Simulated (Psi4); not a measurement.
# AlH3 (SMILES [AlH3]): CCSD/def2-TZVPPD

What is the vertical singlet–triplet gap of AlH3 at CCSD/def2-TZVPPD? 

The calculation is run with Psi4 1.11.

4 further runs of the same task are left out: 4 that didn't finish.

**1. Starting point**

AlH3 has 4 atoms, charge 0, and is taken as a singlet. As SMILES, `[AlH3]`. The shape is that of a PBE0-D4/def2-TZVP optimisation.

Bond lengths: Al1–H2 1.586 Å, Al1–H3 1.586 Å, Al1–H4 1.586 Å. Angles: H2–Al1–H3 120.0°, H2–Al1–H4 120.0°, H3–Al1–H4 120.0°.

**2. A single-point energy at CCSD/def2-TZVPPD**

The input, input.in:

```
memory 2200 mb

molecule mol {
  Al     0.02588925    -0.02796795    -0.00963760
  H      1.19657458     1.26781726     2.42565245
  H     -2.53374479    -1.57225214     0.19861022
  H      1.41616076     0.21864131    -2.65298651
  units bohr
  symmetry c1
  no_reorient
  no_com
}

set {
  puream true
  e_convergence 1e-09
  d_convergence 1e-08
  scf_type pk
  num_frozen_docc 5
}

energy("ccsd/def2-TZVPPD")
```

The run is started by

```console
$ psi4 -i input.in -o input.out -n 1
```

input.out:

```text
[...]
  Running in c1 symmetry.
[...]
  Nuclear repulsion =   13.592190812029287
[...]
  Multiplicity = 1
[...]
  Nalpha       = 8
  Nbeta        = 8
[...]
    Number of basis functions: 99
[...]
   @RHF iter   1:  -243.63490859762442   -6.22300e-01   1.24665e-03 DIIS/ADIIS
[...]
   @RHF iter   8:  -243.64194387680112   -1.90425e-12   1.06615e-09 DIIS
[...]
    Orbital Energies [Eh]
    ---------------------
    Doubly Occupied:
       1A    -58.474183     2A     -4.890153     3A     -3.205599
       4A     -3.202788     5A     -3.202787     6A     -0.568659
       7A     -0.431682     8A     -0.431668
[...]
  @RHF Final Energy:  -243.64194387680112
   => Energetics <=
    Nuclear Repulsion Energy =             13.5921908120292869
    One-Electron Energy =                -365.6532300858424378
    Two-Electron Energy =                 108.4190953970120148
    Total Energy =                       -243.6419438768011219
[...]
 Multipole Moments:
 ------------------------------------------------------------------------------------
     Multipole            Electronic (a.u.)      Nuclear  (a.u.)        Total (a.u.)
 ------------------------------------------------------------------------------------
 L = 1.  Multiply by 2.5417464519 to convert [e a0] to [Debye]
 Dipole X            :         -0.4160379            0.4155508           -0.0004871
 Dipole Y            :          0.4500568           -0.4493769            0.0006799
 Dipole Z            :          0.1539595           -0.1540126           -0.0000531
 Magnitude           :                                                    0.0008381
[...]
      * MP2 total energy                      = -243.736416179759601
[...]
      * CCSD total energy                     = -243.759970616971430
[...]
```

Wall time 20 s (1 thread of Intel Xeon Platinum 8259CL at 2.50GHz (Skylake/Cascade Lake), shared host); peak memory 1.3 GiB.

**3. The triplet, same level**

The input, calc.py:

```python
import psi4

psi4.set_memory('2200 MB')
psi4.set_num_threads(1)
psi4.set_output_file('run.log', False)

mol = psi4.geometry("""
0 3
Al
H 1 1.585784
H 1 1.585759 2 120.00306
H 1 1.585852 3 119.9976 2 179.94931
symmetry c1
""")

options = {'reference': 'uhf', 'puream': True, 'e_convergence': 1e-09, 'd_convergence': 1e-08, 'scf_type': 'pk', 'num_frozen_docc': 5, 'maxiter': 100}
psi4.set_options(options)

result = psi4.energy("ccsd/def2-TZVPPD")
print('E =', round(result, 9))
```

The run is started by

```console
$ python calc.py
```

run.log:

```text
[...]
  Running in c1 symmetry.
[...]
  Nuclear repulsion =   13.592190520681132
[...]
  Multiplicity = 3
[...]
  Nalpha       = 9
  Nbeta        = 7
[...]
    Number of basis functions: 99
[...]
   @UHF iter   1:  -243.42093428509821   -4.08326e-01   1.66867e-03 DIIS/ADIIS
[...]
   @UHF iter  16:  -243.45700074394256   -2.12736e-10   6.91166e-09 DIIS
[...]
   @S^2 Observed:                2.006032138E+00
[...]
    Orbital Energies [Eh]
    ---------------------
    Alpha Occupied:
       1A    -58.486790     2A     -4.905117     3A     -3.224927
       4A     -3.222966     5A     -3.215432     6A     -0.748527
       7A     -0.524920     8A     -0.436718     9A     -0.223907
    Alpha Virtual:
      10A      0.040726    11A      0.068421    12A      0.081272
      13A      0.102110    14A      0.104130    15A      0.111647
      16A      0.119778    17A      0.151697    18A      0.176037
      19A      0.214320    20A      0.221498    21A      0.238480
      22A      0.240082    23A      0.280717    24A      0.295574
      25A      0.296731    26A      0.332064    27A      0.346899
[...]
  @UHF Final Energy:  -243.45700074394256
   => Energetics <=
    Nuclear Repulsion Energy =             13.5921905206811324
    One-Electron Energy =                -365.1527844972121102
    Two-Electron Energy =                 108.1035932325884232
    Total Energy =                       -243.4570007439425581
  UHF NO Occupations:
  HONO-2 :    7  A 1.9971675
  HONO-1 :    8  A 1.0000000
[...]
 Multipole Moments:
 ------------------------------------------------------------------------------------
     Multipole            Electronic (a.u.)      Nuclear  (a.u.)        Total (a.u.)
 ------------------------------------------------------------------------------------
 L = 1.  Multiply by 2.5417464519 to convert [e a0] to [Debye]
 Dipole X            :         -0.0012866           -0.0010622           -0.0023488
 Dipole Y            :         -0.8137398           -0.0001152           -0.8138550
 Dipole Z            :         -0.4698051           -0.0000687           -0.4698738
 Magnitude           :                                                    0.9397589
[...]
      * MP2 total energy                      = -243.539468622939182
[...]
      * CCSD total energy                     = -243.566241678046595
```

Standard output:

```text
E = -243.566241678
```

Run time: 49 s. Hardware: 1 thread of Intel Xeon Platinum 8259CL at 2.50GHz (Skylake/Cascade Lake), shared host; peak memory 1.3 GiB.

**4. What came out**

Level: CCSD/def2-TZVPPD, 5 core orbitals frozen.

```
                                                           quantity          value
                                              singlet: total energy  -243.75997 Eh
                       singlet: HOMO energy (Hartree–Fock orbitals)      -11.75 eV
                       singlet: LUMO energy (Hartree–Fock orbitals)        0.88 eV
                     singlet: HOMO–LUMO gap (Hartree–Fock orbitals)       12.63 eV
               singlet: correlation energy (5 core orbitals frozen)     -118.0 mEh
                                             singlet: T1 diagnostic          0.008
                                              triplet: total energy  -243.56624 Eh
triplet: HOMO energy (Hartree–Fock orbitals) (highest over α and β)       -6.09 eV
 triplet: LUMO energy (Hartree–Fock orbitals) (lowest over α and β)       -2.99 eV
               triplet: correlation energy (5 core orbitals frozen)     -109.2 mEh
                         triplet: ⟨S²⟩ of the reference determinant          2.006
                                             triplet: T1 diagnostic          0.086
                   vertical energy of the triplet above the singlet       5.272 eV
```

At this shape the triplet lies 5.27 eV (509 kJ/mol) above the singlet. The T1 diagnostic (triplet) of 0.086 is above the customary mark for such species, so a single reference may not serve.
